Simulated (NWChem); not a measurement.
Correlation energy of trifluoromethane (CHF3)

```xyz
5

F      0.0778    -0.6307     1.0784
C     -0.3318     0.0262     0.0000
F      0.0778    -0.6307    -1.0784
F      0.2246     1.2314     0.0000
H     -1.4316     0.1128     0.0000
```
Charge 0, spin multiplicity 1.

Program: NWChem. Structure: optimised with PBE0/def2-SVP, a minimum by its harmonic frequencies.

Basis set: def2-SVP. Each correlation energy counts from its own Hartree-Fock reference.

The correlated methods keep 4 core orbitals frozen. Coupled-cluster values serve here as a point of comparison, not as the truth.

Problem. Order these methods by the correlation energy they give, lowest first: MP2, CCSD+T(CCSD), CCSD, CR-CCSD[T].

Solution. CCSD+T(CCSD) (-710.9 mHa), CR-CCSD[T] (-708.0 mHa), CCSD (-697.0 mHa), MP2 (-682.6 mHa)
